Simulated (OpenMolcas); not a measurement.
# CH3BN− (SMILES [BH3-]C#N): levels of theory compared

Wanted: a comparison of 6 runs (HF/STO-3G, HF/def2-SVP, B3LYP/6-31G*, PBE0/def2-SVP, r2SCAN/aug-cc-pVDZ, CCSD(T)/def2-SVP) of CH3BN−. 

The calculation is run with OpenMolcas 26.06.

3 further runs of the same task are left out: 1 that didn't finish, 2 set aside as unsound or not needed.

**1. The molecule**

CH3BN− has 6 atoms, charge -1, and is taken as a singlet. SMILES: `[BH3-]C#N`. Geometry: relaxed at GFN2-xTB.

Bond lengths: B1–C2 1.555 Å, C2–N3 1.159 Å, B1–H4 1.224 Å, B1–H5 1.224 Å, B1–H6 1.225 Å. Angles: B1–C2–N3 180.0°, C2–B1–H4 108.7°, C2–B1–H5 108.7°, C2–B1–H6 108.6°, H4–B1–H5 110.3°, H4–B1–H6 110.3°, H5–B1–H6 110.3°.

**2. Energy and gradient at HF/STO-3G (run 1)**

File run.input:

```
* CH3BN Hartree-Fock
>>> EXPORT MOLCAS_PRINT=2

&GATEWAY
 BasLib
 $CurrDir
 BasisSet
 B.STO-3G....
 B1 -0.274220 0.361640 -0.245060 angstrom
 End of Basis
 BasisSet
 C.STO-3G....
 C2 0.552190 -0.729680 0.493070 angstrom
 End of Basis
 BasisSet
 N.STO-3G....
 N3 1.168130 -1.542260 1.043470 angstrom
 End of Basis
 BasisSet
 H.STO-3G....
 H4 -1.344600 -0.122440 -0.588070 angstrom
 H5 0.356920 0.734400 -1.225380 angstrom
 H6 -0.458410 1.298330 0.521960 angstrom
 End of Basis

&SEWARD

&SCF
 Charge
 -1
 Thresholds
 1e-10 1e-07 1e-07 1e-05
 PrOrbitals
 0

&ALASKA
```

The basis set STO-3G is read from a file made from the Basis Set Exchange's data (not shown).

On the command line:

```console
$ export MOLCAS_MEM=1860
$ pymolcas run.input > run.log
```

Output:

```text
--- Start Module: gateway ---
[...]
--- Stop Module: gateway /rc=_RC_ALL_IS_WELL_ ---
[...]
      Basis functions           18
[...]
--- Start Module: scf ---
[...]
       Convergence after  15 Iterations
[...]
::    Total SCF energy                               -117.1717950348
[...]
      Total spin, S                                     0.0000000000
[...]
      Total electronic charge=   22.000000
      Total            charge=   -1.000000
[...]
      Dipole Moment (debye):
      Origin of the operator (angstrom)=    0.4623   -0.6106    0.4129
                   X=  1.2400E+00               Y= -1.6399E+00               Z=  1.1068E+00           Total=  2.3349E+00
      Center of Charge (angstrom)
[...]
--- Stop Module: scf /rc=_RC_ALL_IS_WELL_ ---
--- Start Module: alaska ---
[...]
 *              Molecular gradients               *
 **************************************************
  Irreducible representation: a
 ------------------------------------------------------------------------------------------
                              X                       Y                       Z
 ------------------------------------------------------------------------------------------
  B1                2.74370530181995E-02   -3.66950263731831E-02    2.43582869459211E-02
  C2               -1.84738919464453E-02    2.43925934483062E-02   -1.65187000182399E-02
  N3                4.59778517106191E-03   -6.04120234547345E-03    4.11899256038151E-03
  H4               -2.55360209817597E-02   -1.24581546095675E-02   -7.86328756822352E-03
  H5                1.59606622236752E-02    8.43656524719982E-03   -2.34470071818942E-02
  H6               -3.98558748474143E-03    2.23652246327304E-02    1.93517152620686E-02
 ------------------------------------------------------------------------------------------
--- Stop Module: alaska /rc=_RC_ALL_IS_WELL_ ---
[...]
```

Wall time 1.7 s (1 thread of Arm Neoverse V2, shared host); peak memory 0.37 GiB.

**3. Energy and gradient at HF/def2-SVP (run 2)**

File job.inp:

```
* CH3BN Hartree-Fock
&GATEWAY
BASLIB=$CurrDir
COORD
6
bohr
B     -0.51820070     0.68340056    -0.46309628
C      1.04348787    -1.37889536     0.93176726
N      2.20744578    -2.91444901     1.97187252
H     -2.54092575    -0.23137807    -1.11129124
H      0.67448105     1.38781487    -2.31563260
H     -0.86626935     2.45348812     0.98636145
BASIS=def2-SVP
GROUP=NoSym
&SEWARD
&SCF
CHARGE=-1
THRESHOLDS=1e-10 1e-07 1e-07 1e-05
PRORBITALS=0
&ALASKA
```

The basis set def2-SVP is read from a file made from the Basis Set Exchange's data (not shown).

On the command line:

```console
$ export MOLCAS_MEM=1860
$ pymolcas job.inp > job.log
```

Output:

```text
--- Start Module: gateway ---
[...]
--- Stop Module: gateway /rc=_RC_ALL_IS_WELL_ ---
[...]
      Basis functions           57
[...]
--- Start Module: scf ---
[...]
       Convergence after  15 Iterations
[...]
::    Total SCF energy                               -118.6775978896
[...]
      Total spin, S                                     0.0000000000
[...]
      Total electronic charge=   22.000000
      Total            charge=   -1.000000
[...]
      Dipole Moment (debye):
      Origin of the operator (angstrom)=    0.4623   -0.6106    0.4129
                   X=  8.8070E-01               Y= -1.1664E+00               Z=  7.8554E-01           Total=  1.6592E+00
      Center of Charge (angstrom)
[...]
--- Stop Module: scf /rc=_RC_ALL_IS_WELL_ ---
[...]
--- Start Module: alaska ---
[...]
 *              Molecular gradients               *
 **************************************************
  Irreducible representation: a
 ------------------------------------------------------------------------------------------
                              X                       Y                       Z
 ------------------------------------------------------------------------------------------
  B1                1.23776394582791E-02   -1.66604212480523E-02    1.09465121927350E-02
  C2               -3.82310838718496E-02    5.04382006925823E-02   -3.41756117836773E-02
  N3                2.15657056192367E-02   -2.84213882632880E-02    1.92824587708547E-02
  H4                5.21735342829488E-03    1.47862740530913E-03    1.97256065735096E-03
  H5               -2.21687271327808E-03   -2.26670731640344E-03    4.71656315809188E-03
  H6                1.28725807931768E-03   -4.56831127010959E-03   -2.74248299536550E-03
 ------------------------------------------------------------------------------------------
--- Stop Module: alaska /rc=_RC_ALL_IS_WELL_ ---
[...]
```

Run time: 2.8 s. Hardware: 1 thread of Arm Neoverse V2, shared host; peak memory 0.39 GiB.

Run 3 isn't shown in full; the table further down has it.

**4. Energy and forces at PBE0/def2-SVP (run 4)**

File test.inp:

```
&GATEWAY
BasLib=$CurrDir
Coord
6
angstrom
B       -0.274220       0.361640      -0.245060
C        0.552190      -0.729680       0.493070
N        1.168130      -1.542260       1.043470
H       -1.344600      -0.122440      -0.588070
H        0.356920       0.734400      -1.225380
H       -0.458410       1.298330       0.521960
Basis=def2-SVP
Group=NoSym
&SEWARD
GridInput
Grid=UltraFine
End of Grid
&SCF
Charge=-1
KSDFT=PBE0
Thresholds=1e-10 1e-07 1e-07 1e-05
PrOrbitals=1
&ALASKA
```

The basis set def2-SVP is read from a file made from the Basis Set Exchange's data (not shown).

On the command line:

```console
$ export MOLCAS_MEM=1860
$ pymolcas test.inp > test.log
```

Output:

```text
--- Start Module: gateway ---
[...]
--- Stop Module: gateway /rc=_RC_ALL_IS_WELL_ ---
[...]
      Basis functions           57
[...]
--- Start Module: scf ---
[...]
       Convergence after  19 Iterations
[...]
::    Total KS-DFT energy                            -119.3073294872
[...]
      Total spin, S                                     0.0000000000
[...]
      Total electronic charge=   22.000000
      Total            charge=   -1.000000
[...]
      Dipole Moment (debye):
      Origin of the operator (angstrom)=    0.4623   -0.6106    0.4129
                   X=  9.0359E-01               Y= -1.1957E+00               Z=  8.0625E-01           Total=  1.7018E+00
      Center of Charge (angstrom)
[...]
--- Stop Module: scf /rc=_RC_ALL_IS_WELL_ ---
[...]
--- Start Module: alaska ---
[...]
 *              Molecular gradients               *
 **************************************************
  Irreducible representation: a
 ------------------------------------------------------------------------------------------
                              X                       Y                       Z
 ------------------------------------------------------------------------------------------
  B1                2.87688247008866E-03   -4.09475288951588E-03    2.46263861858864E-03
  C2                2.73568164856552E-03   -3.62121811399430E-03    2.42985379763905E-03
  N3               -1.07874845882989E-02    1.42574626413658E-02   -9.62937387046736E-03
  H4                5.89644228691122E-03    1.41632912670431E-03    2.30608463458326E-03
  H5               -2.29141811991262E-03   -2.70644111883189E-03    5.32779587406407E-03
  H6                1.56989630256471E-03   -5.25137964564504E-03   -2.89699905439833E-03
 ------------------------------------------------------------------------------------------
--- Stop Module: alaska /rc=_RC_ALL_IS_WELL_ ---
[...]
```

Run time: 18 s. Hardware: 1 thread of Arm Neoverse V2, shared host; peak memory 0.39 GiB.

Run 5 isn't shown in full; the table further down has it.

**5. The energy at CCSD(T)/def2-SVP (run 6)**

File struct.xyz:

```xyz
6

B     -0.274220     0.361640    -0.245060
C      0.552190    -0.729680     0.493070
N      1.168130    -1.542260     1.043470
H     -1.344600    -0.122440    -0.588070
H      0.356920     0.734400    -1.225380
H     -0.458410     1.298330     0.521960
```

File run.inp:

```
* CH3BN CCSD(T)

&GATEWAY
  BASLIB
  $CurrDir
  COORD
  struct.xyz
  BASIS
  def2-SVP
  GROUP
  NoSym

&SEWARD

&SCF
  CHARGE
  -1
  THRESHOLDS
  1e-10 1e-07 1e-07 1e-05
  PRORBITALS
  1 2

&RASSCF
  FILEORB
  $Project.ScfOrb
  SPIN
  1
  NACTEL
  0 0 0
  INACTIVE
  11
  RAS2
  0
  OUTORBITALS
  Canonical
  ORBLISTING
  NoCore

&MOTRA
  JOBIPH
  FROZEN
  3

&CCSDT
  CCT
  TRIPLES
  2
  ITERATIONS
  80
  ACCURACY
  1e-08
  EXTRAPOLATION
  5 4
```

The basis set def2-SVP is read from a file made from the Basis Set Exchange's data (not shown).

On the command line:

```console
$ export MOLCAS_MEM=1860
$ pymolcas run.inp > run.log
```

Output:

```text
--- Start Module: gateway ---
[...]
--- Stop Module: gateway /rc=_RC_ALL_IS_WELL_ ---
[...]
      Basis functions           57
[...]
       Convergence after  15 Iterations
[...]
::    Total SCF energy                               -118.6775978894
[...]
      Total spin, S                                     0.0000000000
[...]
      Number of active orbitals                  0
[...]
      Spin quantum number                      0.0
[...]
      Active orbitals                            0
[...]
      Number of CSFs                             1
[...]
      Number of root(s) required                 1
[...]
      Convergence after  4 iterations
[...]
      Natural orbitals and occupation numbers for root  1
      ************************************************************************************************************************
      *                                                    Final results                                                     *
      ************************************************************************************************************************
[...]
::    RASSCF root number  1 Total energy:   -118.67759789
[...]
      Total electronic charge=   22.000000
      Total            charge=   -1.000000
[...]
      Dipole Moment (debye):
      Origin of the operator (angstrom)=    0.4623   -0.6106    0.4129
                   X=  8.8070E-01               Y= -1.1664E+00               Z=  7.8554E-01           Total=  1.6592E+00
      Center of Charge (angstrom)
[...]
--- Start Module: motra ---
[...]
      *** WARNING: Default frozen orbitals is overwritten by user input.
      *** Default values:   3
[...]
--- Stop Module: motra /rc=_RC_ALL_IS_WELL_ ---
--- Start Module: ccsdt ---
[...]
      Convergence after                    16  Iterations
      Total energy (diff) :    -119.09523622      -0.00000000
[...]
 METHOD                       : CCSD+T(CCSD)+<T3(1)WT1> = CCSD(T)
[...]
       CCSD     =      -119.0952362176311
[...]
--- Stop Module: ccsdt /rc=_RC_ALL_IS_WELL_ ---
[...]
```

Run time: 9.9 s. Hardware: 1 thread of Arm Neoverse V2, shared host; peak memory 0.39 GiB.

**6. The series**

| run | level | Cartesian functions | integration grid | energy (Eh) | HOMO energy (eV) | LUMO energy (eV) | HOMO–LUMO gap (eV) | wall time |
| --- | --- | --- | --- | --- | --- | --- | --- | --- |
| 1 | HF/STO-3G | no | – | -117.171795 | -2.95 | 17.12 | 20.07 | 1.7 s |
| 2 | HF/def2-SVP | no | – | -118.677598 | -5.68 | 10.97 | 16.65 | 2.8 s |
| 3 | B3LYP/6-31G* (Cartesian functions) | yes | UltraFine | -119.554876 | -1.93 | 7.27 | 9.20 | 17 s |
| 4 | PBE0/def2-SVP | no | UltraFine | -119.307329 | -2.40 | 7.18 | 9.59 | 18 s |
| 5 | r2SCAN/aug-cc-pVDZ | no | UltraFine | -119.496612 | -1.79 | 3.89 | 5.68 | 65 s |
| 6 | CCSD(T)/def2-SVP | no | – | -119.110636 | -5.68 | 10.97 | 16.65 | 9.9 s |

**7. What came out**

| quantity | value |
| --- | --- |
| run 6: total energy | -119.11064 Eh |
| run 6: HOMO energy (Hartree–Fock orbitals) | -5.68 eV |
| run 6: LUMO energy (Hartree–Fock orbitals) | 10.97 eV |
| run 6: HOMO–LUMO gap (to an unbound level, set by the basis) | 16.65 eV |
| run 6: correlation energy (3 core orbitals frozen) | -433.0 mEh |
| run 6: (T) correction | -15.40 mEh |

What this shows: Over runs 1, 2, 3, 4, 5 the HOMO–LUMO gap runs from 5.68 eV (r2SCAN/aug-cc-pVDZ) to 20.07 eV (HF/STO-3G). The two ends differ in method and basis. The empty levels of an anion lie above zero and hang on the basis. Totals of different functionals can't be ranked against each other. In run 1 the basis is minimal, so the values are rough. All runs together took 1.9 min, the longest 65 s.
